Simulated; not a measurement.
This script for the DFT code, driven from Python starts 5 runs on AlH₄N, SMILES [NH2][AlH2]. What input does the engine get in each?

`relaxed_scan_alh4n.py`:
```python
# -*- coding: utf-8 -*-
"""One bond of AlH4N held at set lengths while the rest relaxes."""

from dataclasses import dataclass

import dft as az
from ase import Atoms
import numpy as np


@dataclass(frozen=True)
class Settings:
    basis_set: str = "def2-SVP"
    xc: str = "b3lyp"


opts = Settings()


def main():
    atoms = Atoms(["N", "Al", "H", "H", "H", "H"], positions=[
        [-0.2053, -1.1553, -0.0852],
        [-0.0833, 0.7894, -0.1257],
        [0.6225, -1.5004, -0.4444],
        [-0.2838, -1.3792, 0.9003],
        [0.1724, 1.5433, -1.5255],
        [-0.1804, 1.6383, 1.2343],
    ])
    geometry = az.Crystal.molecule_from_ase(atoms)

    base = (
        geometry.calculation()
        .basis(gaussian=opts.basis_set)
        .functional(opts.xc)
    )
    symbols = [site.symbol for site in geometry.cartesian_sites]
    pairs = [(0, 1), (0, 2), (0, 3), (1, 4), (1, 5)]
    print("held (A)   E (eV)        ", "  ".join(f"{symbols[i]}{i}-{symbols[j]}{j}" for i, j in pairs))
    for length in [0.93, 1.01, 1.09, 1.22, 1.37]:
        report = base.relax(constraints=[az.DistanceConstraint((0, 3), at=length)], force_tolerance=0.02, max_steps=60).run().report
        xyz = np.array(report["positions_ang"])
        print(f"{length:6.2f} {report['free_energy_ev']:14.5f}  ", "  ".join(f"{np.linalg.norm(xyz[i] - xyz[j]):.3f}" for i, j in pairs))


if __name__ == "__main__":
    main()
```

Run 1:
```yaml
crystal:
  periodic: [false, false, false]
  atoms:
    - { symbol: "N", position_ang: [-0.2053, -1.1553, -0.0852] }
    - { symbol: Al, position_ang: [-0.0833, 0.7894, -0.1257] }
    - { symbol: H, position_ang: [0.6225, -1.5004, -0.4444] }
    - { symbol: H, position_ang: [-0.2838, -1.3792, 0.9003] }
    - { symbol: H, position_ang: [0.1724, 1.5433, -1.5255] }
    - { symbol: H, position_ang: [-0.1804, 1.6383, 1.2343] }
basis:
  gaussian:
    orbitals: def2-SVP
hamiltonian:
  xc: b3lyp
relax:
  f_tol: 0.02
  max_steps: 60
  constraints:
    - { distance: [0, 3], at: 0.93 }
```

Run 2, against run 1:
```diff
-    - { distance: [0, 3], at: 0.93 }
+    - { distance: [0, 3], at: 1.01 }
```

Run 3, against run 1:
```diff
-    - { distance: [0, 3], at: 0.93 }
+    - { distance: [0, 3], at: 1.09 }
```

Run 4, against run 1:
```diff
-    - { distance: [0, 3], at: 0.93 }
+    - { distance: [0, 3], at: 1.22 }
```

Run 5, against run 1:
```diff
-    - { distance: [0, 3], at: 0.93 }
+    - { distance: [0, 3], at: 1.37 }
```

```console
$ python relaxed_scan_alh4n.py
held (A)   E (eV)         N0-Al1  N0-H2  N0-H3  Al1-H4  Al1-H5
DeckWarning: relax.constraints: the input's atoms, or those drawn, lie off the distances that are held; a relaxation that starts there is brought onto them ahead of its first SCF, by positions alone, an atom by 4.18e-2 Å at the most. With the symmetry detection on, the symmetry is detected on the input's atoms as so [...]
  0.93    -8149.88744   1.776  1.016  0.930  1.583  1.583
  1.01    -8150.08881   1.776  1.016  1.010  1.583  1.583
  1.09    -8149.98573   1.775  1.016  1.090  1.584  1.583
  1.22    -8149.47341   1.773  1.016  1.220  1.585  1.583
  1.37    -8148.66870   1.772  1.016  1.370  1.584  1.582
```
(Warnings from the package without file and line, shortened, repeats left out.)

Notes:
- Total energies depend on the basis set; only differences at equal settings carry meaning.
- The energies are electronic: no zero-point or thermal terms, and the basis set is short of its limit.
- b3lyp holds the VWN-RPA fit, as in Gaussian; the form of ORCA and Turbomole is b3lyp5.
- Run time: 44 s on 1 thread of Arm Neoverse V1, on a shared host, peak memory 0.18 GiB.
